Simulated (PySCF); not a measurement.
Input file for PySCF: R-B3LYP/6-31G* on H2O (SMILES O).

```python
from pyscf import gto, scf, dft, mp
from pyscf.data.elements import chemcore

mol = gto.M(
    atom='''
    O     0.94141999    0.08063314    2.47672263
    H     0.57033749   -0.79574738    2.65206878
    H     0.30577096    0.73560710    2.79757694
    ''',
    basis='6-31g*',
    cart=True,
    charge=0, spin=0, verbose=3, max_memory=1800)
mf = dft.RKS(mol, xc='b3lyp')
mf.conv_tol = 1e-8
mf.max_cycle = 100
mf.kernel()
if not mf.converged:
    mf = mf.newton().run(mf.mo_coeff, mf.mo_occ)
```

Output:

```
converged SCF energy = -76.4085637526685
```

Self-consistency was reached.

Cost: roughly 1.4 core-seconds.
